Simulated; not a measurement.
Input file:

```yaml
crystal:
  periodic: [false, false, false]
  atoms:
    - {symbol: Ga, position_ang: [0.000000, -0.022429, 0.000000]}
    - {symbol: H, position_ang: [0.000000, 0.775750, -1.399012]}
    - {symbol: H, position_ang: [0.000000, 0.775750, 1.399012]}
basis:
  gaussian: {orbitals: def2-SVP}
total_charge: -1
magnetization: {spin_polarized: false, initial_magnetization: 4}
correlation: {method: sc_nevpt2, electrons: outside_noble_gas}
scf: {lower_state_search: off}
output: {forces: true}
```

```sh
$ dft run in.yaml --threads 1 --pin off --events-out ev --progress --plain --max-ram 2393MiB
```

Q: One thing in this input was set wrong on purpose, beside settings that are merely unusual. What is the gravest fault, and what does the program do?

A: Method needs an active space. How the run ends: refused.
```
Error: this correlation method needs an active space: name one as the reference
```

The CCSD(T)/def2-SVP run behind this (3 atoms in its input) lasted 0.03 s of wall time on one thread of Arm Neoverse V1. The host was shared, so the time is rough. The program was a development build.
